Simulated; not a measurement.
Compare A (`C=CCC#CC`) with its isomer B (`CC=C=C=CC`).

Calculated with an electronic-structure code (gas phase, PBE0-D4/def2-TZVP geometries, no zero-point term in ΔE). CCSD(T)/CBS adds triple-zeta CCSD(T) − MP2 to the extrapolated MP2 energy (def2 sets, frozen cores). DFT in def2-TZVPP. B3LYP here is the variant with VWN-RPA as its local correlation; programs differ in this. Each species was taken in one conformer, which may not be the lowest.

Problem. Which is lower in electronic energy at CCSD(T)/CBS, and by how much? (Estimate.)

Solution. Computed: A, by 5.9 kcal/mol.

Problem. Give E(B) − E(A) in kcal/mol with CCSD(T)/def2-TZVPP, PBE-D4, B3LYP-D4, B3LYP, PBE0-D4, B2PLYP, r2SCAN-D4. (Estimate.)

Solution. The calculation gave: CCSD(T)/def2-TZVPP 5.7, PBE-D4 -2.5, B3LYP-D4 0.6, B3LYP 0.5, PBE0-D4 1.1, B2PLYP 3.5, r2SCAN-D4 -1.6. The order is the other way round with PBE-D4, r2SCAN-D4.

Largest T1 diagnostic: 0.013.

In def2-TZVPP, CCSD(T) changes the Hartree–Fock value by −4.7 kcal/mol (the triples alone add −1.7 kcal/mol) and MP2 changes it by −2.6 kcal/mol. From PBE to PBE0 (25 % exact exchange), in def2-TZVPP and without D4, E(B) − E(A) moves by +3.6 kcal/mol.

Wall times of runs on species here: CCSD(T)/def2-TZVPP single point (2 runs), 16 s to 19 min each. They ran on 2 to 4 threads of AMD EPYC 7R13 or Arm Neoverse V1, plus one NVIDIA H100 GPU for one of the runs. Shared hosts and GPUs; development build.
